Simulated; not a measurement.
C2H3O2, charge -1, singlet, at the geometry of the source list (a gas-phase anion, which may not be bound at this level); REVPBE/cc-pVDZ.

The program was given this input:
Input:
```yaml
crystal:
  periodic: [false, false, false]
  atoms:
    - {symbol: C, position_ang: [-1.05528800, -0.06733800, 0.00000000]}
    - {symbol: O, position_ang: [-0.83509800, -1.26168100, 0.00000000]}
    - {symbol: O, position_ang: [-0.12407900, 0.90336900, 0.00000000]}
    - {symbol: H, position_ang: [-2.05243900, 0.39112600, 0.00000000]}
    - {symbol: C, position_ang: [1.23282000, 0.41381500, 0.00000000]}
    - {symbol: H, position_ang: [1.41704200, -0.18964400, 0.88939700]}
    - {symbol: H, position_ang: [1.41704200, -0.18964400, -0.88939700]}
basis:
  gaussian:
    orbitals: cc-pVDZ
hamiltonian:
  xc: revpbe
total_charge: -1
```

**Question.** Write the output that the program gives for this input, abridged.

**Answer.** 
```
Functional definition: revPBE
804 factors; their error is unknown
mean field evaluation 1: about -6208.6639 eV, gradient 4.3e1 eV
mean field evaluation 2: about -6169.0543 eV, gradient 1.0e2 eV
mean field evaluation 4: about -6212.4268 eV, gradient 1.9e1 eV
mean field evaluation 8: about -6213.1086 eV, gradient 5.4e-1 eV
mean field evaluation 16: about -6187.7138 eV, gradient 6.4e1 eV
mean field evaluation 32: about -6213.0640 eV, gradient 8.2e-5 eV
mean field -6213.06400634 eV, -228.3258908669 hartree, gradient 8.2e-5 eV, S^2 0.000000; 3 other end points of the search recorded, 0 dependent functions left out
reference -6213.06403750 eV, -228.3258920121 hartree; 16, 16 occupied and 55, 55 virtual orbitals, 804 factors
Total energy: -6213.06403750 eV, -228.3258920121 hartree
```
